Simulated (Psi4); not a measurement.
# [NO3]− (nitrate) at HF/cc-pVTZ (ints tolerance 1e-10, sweep point 5), part 2 of 2

Psi4 1.11. Earlier steps stand in the parts before.

**3. Doublet neutral NO3 at the same level**

The input, run.py:

```python
import psi4

psi4.set_memory('1600 MB')
psi4.set_num_threads(1)
psi4.set_output_file('psi4.out', False)

mol = psi4.geometry("""
0 2
O      0.296520     0.524040     1.091530
N      0.000000     0.000000     0.000000
O      0.470440    -1.113360    -0.305120
O     -0.766950     0.589330    -0.786420
symmetry c1
""")

psi4.set_options({
    'reference': 'uhf',
    'puream': True,
    'scf_type': 'direct',
    'ints_tolerance': 1e-10,
    'maxiter': 100,
})

e = psi4.energy("scf/cc-pVTZ")
print(f'scf/cc-pVTZ energy: {e:.10f} Eh')
for k, v in sorted(psi4.core.scalar_variables().items()):
    print(f'{k:45s} {v:18.10f}')
```

Started as:

```console
$ python run.py
```

psi4.out:

```text
Psi4 1.11 release

   => Loading Basis Set <=

    Name: CC-PVTZ
    Role: ORBITAL
    Keyword: BASIS

         ---------------------------------------------------------
                                   SCF
                              UHF Reference
                        1 Threads,   1525 MiB Core
         ---------------------------------------------------------

  ==> Geometry <==

    Molecular point group: c1
    Full point group: C1

    Geometry (in Angstrom), charge = 0, multiplicity = 2:

       Center              X                  Y                   Z               Mass
    ------------   -----------------  -----------------  -----------------  -----------------
         O            0.296517419668     0.524037419668     1.091532580332    15.994914619570
         N           -0.000002580332    -0.000002580332     0.000002580332    14.003074004430
         O            0.470437419668    -1.113362580332    -0.305117419668    15.994914619570
         O           -0.766952580332     0.589327419668    -0.786417419668    15.994914619570

  Running in c1 symmetry.

  Rotational constants: A =      0.45215  B =      0.45214  C =      0.22607 [cm^-1]
  Rotational constants: A =  13555.02125  B =  13554.91564  C =   6777.48422 [MHz]
  Nuclear repulsion =  118.372543486432107

  Charge       = 0
  Multiplicity = 2
  Electrons    = 31
  Nalpha       = 16
  Nbeta        = 15

  ==> Algorithm <==

  SCF Algorithm Type is DIRECT.
  DIIS enabled.
  MOM disabled.
  Fractional occupation disabled.
  Guess Type is SAD.
  Energy threshold   = 1.00e-06
  Density threshold  = 1.00e-06
  Integral threshold = 1.00e-10

  ==> Primary Basis <==

  Basis Set: CC-PVTZ
    Blend: CC-PVTZ
    Number of shells: 40
    Number of basis functions: 120
    Number of Cartesian functions: 140
    Spherical Harmonics?: true
    Max angular momentum: 3

   => Loading Basis Set <=

    Name: (CC-PVTZ AUX)
    Role: JKFIT
    Keyword: DF_BASIS_SCF

  Starting with a DF guess...

  ==> Integral Setup <==

  DFHelper Memory: AOs need 0.038 GiB; user supplied 1.118 GiB.
  SCF_SUBTYPE=INCORE selected. In-core MEM_DF algorithm will be used.
  Using in-core AOs.

  ==> MemDFJK: Density-Fitted J/K Matrices <==

    J tasked:                   Yes
    K tasked:                   Yes
    wK tasked:                   No
    Memory [MiB]:              1144
    Algorithm:                 Core
    Schwarz Cutoff:           1E-10
    Mask sparsity (%):       0.0000
    Fitting Condition:        1E-10

   => Auxiliary Basis Set <=

  Basis Set: (CC-PVTZ AUX)
    Blend: CC-PVTZ-JKFIT
    Number of shells: 100
    Number of basis functions: 316
    Number of Cartesian functions: 384
    Spherical Harmonics?: true
    Max angular momentum: 4

  Minimum eigenvalue in the overlap matrix is 2.3761137198E-03.
  Reciprocal condition number of the overlap matrix is 4.7967924786E-04.
    Using symmetric orthogonalization.

  ==> Pre-Iterations <==

  SCF Guess: Superposition of Atomic Densities via on-the-fly atomic UHF (no occupation information).

   -------------------------
    Irrep   Nso     Nmo
   -------------------------
     A        120     120
   -------------------------
    Total     120     120
   -------------------------

  ==> Iterations <==

                           Total Energy        Delta E     RMS |[F,P]|

   @DF-UHF iter SAD:  -278.21070810789502   -2.78211e+02   0.00000e+00
   @DF-UHF iter   1:  -278.67615606206721   -4.65448e-01   5.91177e-03 ADIIS/DIIS
   @DF-UHF iter   2:  -278.75639316784680   -8.02371e-02   4.89685e-03 ADIIS/DIIS
   @DF-UHF iter   3:  -278.86216810021853   -1.05775e-01   4.67532e-04 ADIIS/DIIS
   @DF-UHF iter   4:  -278.86499771475826   -2.82961e-03   1.68901e-04 ADIIS/DIIS
   @DF-UHF iter   5:  -278.86544619784974   -4.48483e-04   5.82925e-05 DIIS
   @DF-UHF iter   6:  -278.86550494373091   -5.87459e-05   2.12065e-05 DIIS
   @DF-UHF iter   7:  -278.86551606777596   -1.11240e-05   1.20408e-05 DIIS
   @DF-UHF iter   8:  -278.86552187678302   -5.80901e-06   5.23615e-06 DIIS
   @DF-UHF iter   9:  -278.86552313676145   -1.25998e-06   1.38315e-06 DIIS
   @DF-UHF iter  10:  -278.86552317354392   -3.67825e-08   8.11073e-07 DIIS

  DF guess converged.

  ==> DirectJK: Integral-Direct J/K Matrices <==

    J tasked:                  Yes
    K tasked:                  Yes
    wK tasked:                  No
    Integrals threads:           1
    Screening Type:           CSAM
    Screening Cutoff:        1E-10
    Incremental Fock:           No

   @UHF iter  11:  -278.86571140570589   -2.78866e+02   6.63774e-06 DIIS
   @UHF iter  12:  -278.86571153556650   -1.29861e-07   1.02565e-06 DIIS
   @UHF iter  13:  -278.86571154060607   -5.03957e-09   8.19169e-07 DIIS
  Energy and wave function converged.

  ==> Post-Iterations <==

   @Spin Contamination Metric:   4.191150331E-02
   @S^2 Expected:                7.500000000E-01
   @S^2 Observed:                7.919115033E-01
   @S   Expected:                5.000000000E-01
   @S   Observed:                5.000000000E-01

    Orbital Energies [Eh]
    ---------------------

    Alpha Occupied:

       1A    -20.720494     2A    -20.720437     3A    -20.720375
       4A    -15.981031     5A     -1.738889     6A     -1.496366
       7A     -1.496330     8A     -0.971551     9A     -0.850838
      10A     -0.850831    11A     -0.830829    12A     -0.657399
      13A     -0.657374    14A     -0.613693    15A     -0.579827
      16A     -0.579781

    Alpha Virtual:

      17A      0.051320    18A      0.301162    19A      0.437274
      20A      0.437283    21A      0.550220    22A      0.575471
      23A      0.587354    24A      0.587354    25A      0.733552
      26A      0.742002    27A      0.742008    28A      0.772526
      29A      0.772546    30A      0.803451    31A      0.803455
      32A      0.870881    33A      0.871235    34A      1.156110
      35A      1.156112    36A      1.169344    37A      1.524312
      38A      1.524320    39A      1.598567    40A      1.629325
      41A      1.629345    42A      1.706749    43A      1.706764
      44A      1.715423    45A      1.921366    46A      1.921373
      47A      2.038200    48A      2.079853    49A      2.099501
      50A      2.373404    51A      2.373429    52A      2.417905
      53A      2.417913    54A      2.498520    55A      2.756819
      56A      2.756842    57A      3.169092    58A      3.544762
      59A      3.544773    60A      3.905400    61A      3.905421
      62A      3.967691    63A      4.010691    64A      4.100962
      65A      4.162768    66A      4.162788    67A      4.316604
      68A      4.316624    69A      4.365055    70A      4.365065
      71A      4.534484    72A      4.549615    73A      4.556181
      74A      4.900402    75A      4.900405    76A      4.902104
      77A      4.914380    78A      4.914384    79A      5.368247
      80A      5.368272    81A      5.423214    82A      5.464788
      83A      5.465487    84A      5.465527    85A      5.467236
      86A      5.472826    87A      5.472861    88A      5.734824
      89A      5.734841    90A      5.819225    91A      5.819246
      92A      5.882180    93A      6.323568    94A      6.323585
      95A      6.410586    96A      6.633915    97A      6.633941
      98A      6.642022    99A      6.652892   100A      6.705822
     101A      6.715248   102A      6.715287   103A      6.789836
     104A      6.789839   105A      6.983985   106A      6.984005
     107A      6.994354   108A      7.213258   109A      7.213283
     110A      7.230438   111A      7.433446   112A      7.433461
     113A      7.603381   114A      7.630320   115A      7.630331
     116A      7.939160   117A      8.063476   118A     12.084332
     119A     12.084352   120A     13.858811

    Beta Occupied:

       1A    -20.699747     2A    -20.699692     3A    -20.699679
       4A    -15.983809     5A     -1.716011     6A     -1.442103
       7A     -1.442092     8A     -0.930491     9A     -0.829732
      10A     -0.801211    11A     -0.801184    12A     -0.552567
      13A     -0.552532    14A     -0.465772    15A     -0.465744

    Beta Virtual:

      16A     -0.110887    17A      0.052768    18A      0.312798
      19A      0.456627    20A      0.456639    21A      0.551109
      22A      0.575040    23A      0.592753    24A      0.592755
      25A      0.733931    26A      0.778597    27A      0.778615
      28A      0.787232    29A      0.787248    30A      0.816898
      31A      0.816900    32A      0.873803    33A      0.917651
      34A      1.155413    35A      1.155414    36A      1.167633
      37A      1.550570    38A      1.550570    39A      1.604687
      40A      1.642372    41A      1.642389    42A      1.726720
      43A      1.726728    44A      1.748202    45A      1.948078
      46A      1.948080    47A      2.053452    48A      2.101027
      49A      2.115695    50A      2.381578    51A      2.381598
      52A      2.423185    53A      2.423196    54A      2.513561
      55A      2.786840    56A      2.786854    57A      3.164494
      58A      3.544317    59A      3.544327    60A      3.913183
      61A      3.913201    62A      4.019597    63A      4.036116
      64A      4.103846    65A      4.195616    66A      4.195619
      67A      4.320235    68A      4.320253    69A      4.385646
      70A      4.385650    71A      4.535458    72A      4.550494
      73A      4.575797    74A      4.904375    75A      4.913018
      76A      4.913022    77A      4.915928    78A      4.915930
      79A      5.384246    80A      5.384266    81A      5.441243
      82A      5.490652    83A      5.490681    84A      5.490920
      85A      5.494451    86A      5.497832    87A      5.497858
      88A      5.750910    89A      5.750925    90A      5.834592
      91A      5.834606    92A      5.893605    93A      6.358686
      94A      6.358695    95A      6.435547    96A      6.658541
      97A      6.671421    98A      6.671433    99A      6.692702
     100A      6.738651   101A      6.759442   102A      6.759467
     103A      6.807327   104A      6.807331   105A      7.001799
     106A      7.001816   107A      7.036026   108A      7.220070
     109A      7.220094   110A      7.235125   111A      7.459779
     112A      7.459788   113A      7.612448   114A      7.640190
     115A      7.640200   116A      7.954071   117A      8.089845
     118A     12.099533   119A     12.099548   120A     13.863761

    Final Occupation by Irrep:
              A
    DOCC [    15 ]
    SOCC [     1 ]
    NA   [    16 ]
    NB   [    15 ]

  @UHF Final Energy:  -278.86571154060607

   => Energetics <=

    Nuclear Repulsion Energy =            118.3725434864321073
    One-Electron Energy =                -616.9278621830870861
    Two-Electron Energy =                 219.6896071560489077
    Total Energy =                       -278.8657115406060711

  UHF NO Occupations:
  HONO-2 :   14  A 1.9907278
  HONO-1 :   15  A 1.9907209
  HONO-0 :   16  A 1.0000000
  LUNO+0 :   17  A 0.0092791
  LUNO+1 :   18  A 0.0092722
  LUNO+2 :   19  A 0.0008770
  LUNO+3 :   20  A 0.0004536

Computation Completed

Properties will be evaluated at   0.000000,   0.000000,   0.000000 [a0]

Properties computed using the SCF density matrix

 Multipole Moments:

 ------------------------------------------------------------------------------------
     Multipole            Electronic (a.u.)      Nuclear  (a.u.)        Total (a.u.)
 ------------------------------------------------------------------------------------

 L = 1.  Multiply by 2.5417464519 to convert [e a0] to [Debye]
 Dipole X            :         -0.0002127            0.0000000           -0.0002127
 Dipole Y            :          0.0001754            0.0000000            0.0001754
 Dipole Z            :         -0.0001920           -0.0000000           -0.0001920
 Magnitude           :                                                    0.0003360

 ------------------------------------------------------------------------------------

	total time  =          5 seconds =       0.08 minutes
```

Standard output:

```text
scf/cc-pVTZ energy: -278.8657115406 Eh
CURRENT ENERGY                                   -278.8657115406
CURRENT REFERENCE ENERGY                         -278.8657115406
DD SOLVATION ENERGY                                 0.0000000000
HF KINETIC ENERGY                                 278.1626931151
HF POTENTIAL ENERGY                              -557.0284046557
HF TOTAL ENERGY                                  -278.8657115406
HF VIRIAL RATIO                                     2.0025273642
NUCLEAR REPULSION ENERGY                          118.3725434864
ONE-ELECTRON ENERGY                              -616.9278621831
PCM POLARIZATION ENERGY                             0.0000000000
PE ENERGY                                           0.0000000000
SCF ITERATION ENERGY                             -278.8657115406
SCF ITERATIONS                                     13.0000000000
SCF TOTAL ENERGY                                 -278.8657115406
TWO-ELECTRON ENERGY                               219.6896071560
```

It took 6.6 s on 1 thread of Intel Xeon 6975P-C (Granite Rapids), shared host; peak memory 0.23 GiB.

**4. What came out**

What follows sums up all 2 parts.

At HF/cc-pVTZ (ints tolerance 1e-10, sweep point 5):

```
                                                             quantity          value
                                         singlet [NO3]−: total energy  -279.02698 Eh
                                          singlet [NO3]−: HOMO energy       -5.83 eV
                                          singlet [NO3]−: LUMO energy       10.10 eV
singlet [NO3]−: HOMO–LUMO gap (to an unbound level, set by the basis)       15.93 eV
                                    doublet neutral NO3: total energy  -278.86571 Eh
                                   doublet neutral NO3: dipole moment         0.00 D
              doublet neutral NO3: HOMO energy (highest over α and β)      -12.67 eV
               doublet neutral NO3: LUMO energy (lowest over α and β)       -3.02 eV
                                            doublet neutral NO3: ⟨S²⟩          0.792
                  vertical detachment energy (to the doublet neutral)       4.388 eV
```

In words: Removing an electron at fixed nuclei costs 4.39 eV (101 kcal/mol). −ε(HOMO) before ionisation, 5.83 eV, is 1.44 eV above this ionisation energy.
